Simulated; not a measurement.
**AlBHO (doublet): inputs that go wrong at a displaced geometry (v1)**

3 inputs are run for AlBHO (doublet) as typed; the log has to tell whether the result can be used and what must change.

The runs use an electronic-structure code, Gaussian basis; the settings change from run to run.

17 further runs of the same task are left out: 6 that didn't finish, 11 set aside as unsound or not needed.

## 1. What is computed

The geometry is a PBE0/def2-TZVP stationary point (not a proven minimum) with its atoms shifted at random (size 0.040 Å).

4 atoms, charge 0, spin multiplicity 2.

Atoms are counted from 1 here; the program's logs count them from 0.

Bond lengths: B1–Al2 2.041 Å, B1–H4 1.159 Å, Al2–O3 1.643 Å. Angles: Al2–B1–H4 176.9°, B1–Al2–O3 177.0°.

Coordinates:

```xyz
4
AlBHO
B     0.0023   -0.0018    1.1412
Al    0.0015   -0.0180   -0.8993
O     0.0495    0.0413   -2.5408
H    -0.0533   -0.0215    2.2990
```

## 2. Attempt 1

in.yaml reads:

```yaml
crystal:
  periodic: [false, false, false]
  atoms:
    - {symbol: B, position_ang: [0.002337, -0.001845, 1.141221]}
    - {symbol: Al, position_ang: [0.001504, -0.017987, -0.899332]}
    - {symbol: O, position_ang: [0.049468, 0.041323, -2.540845]}
    - {symbol: H, position_ang: [-0.053309, -0.021491, 2.298957]}
basis:
  gaussian: {orbitals: cc-pVDZ}
correlation: {method: sc_nevpt2, electrons: valence, active_space: {window: {electrons: 3, orbitals: 3}}}
magnetization: {spin_polarized: true, initial_magnetization: 1}
```

The run is started by

```console
> dft run in.yaml --threads 1 --pin off --events-out ev --progress --plain --max-ram 2393MiB
```

The log of the run:

```text
Error: invalid value for `correlation.active_space`: it starts from restricted Hartree–Fock orbitals; set hamiltonian.xc: hf without magnetization.spin_polarized
```

Run time: 0.03 s. Hardware: 1 thread of AMD EPYC 9R45, shared host.

What is wrong: The run was refused. An active space is asked on unrestricted orbitals. Cure: drop spin_polarized: true.

## 3. Attempt 2

in.yaml reads:

```yaml
crystal:
  periodic: [false, false, false]
  atoms:
    - {symbol: B, position_ang: [0.002337, -0.001845, 1.141221]}
    - {symbol: Al, position_ang: [0.001504, -0.017987, -0.899332]}
    - {symbol: O, position_ang: [0.049468, 0.041323, -2.540845]}
    - {symbol: H, position_ang: [-0.053309, -0.021491, 2.298957]}
basis:
  gaussian: {orbitals: cc-pVDZ}
magnetization: {spin_polarized: true, initial_magnetization: 2}
hamiltonian: {xc: {name: PBE0}}
correlation: {method: bccd_t, electrons: valence}
output: {forces: true}
```

Same command.

The log of the run:

```text
Error: a molecule whose nuclei and cores have a total charge of 27 cannot have a net charge of 0 together with 2 unpaired electrons
```

Wall time 0.03 s (1 thread of AMD EPYC 9R45, shared host).

Diagnosis: The run was refused. The number of unpaired electrons doesn't fit the electron count. Fix: make charge and initial_magnetization agree.

## 4. Attempt 3

in.yaml reads:

```yaml
crystal:
  periodic: [false, false, false]
  atoms:
    - {symbol: B, position_ang: [0.002337, -0.001845, 1.141221]}
    - {symbol: Al, position_ang: [0.001504, -0.017987, -0.899332]}
    - {symbol: O, position_ang: [0.049468, 0.041323, -2.540845]}
    - {symbol: H, position_ang: [-0.053309, -0.021491, 2.298957]}
basis:
  gaussian: {orbitals: 6-31G}
magnetization: {spin_polarized: false, initial_magnetization: 1}
correlation: {active_space: {window: {electrons: 3, orbitals: 3}, places: [1, 2]}}
```

The command is unchanged.

The log of the run:

```text
Error: invalid value for `correlation.active_space`: name one of window, places and ras
```

It took 0.03 s on 1 thread of AMD EPYC 9R45, shared host.

What is wrong: The run was refused. The active space is defined twice. Cure: keep one definition.

## 5. Summary

| attempt | level | ended | cause | time |
| --- | --- | --- | --- | --- |
| 1 | NEVPT2(3,3)/cc-pVDZ | refused | an active space is asked on unrestricted orbitals | 0.03 s |
| 2 | BCCD(T)/cc-pVDZ | refused | the number of unpaired electrons doesn't fit the electron count | 0.03 s |
| 3 | CASSCF(3,3)/6-31G | refused | the active space is defined twice | 0.03 s |

3 refused.
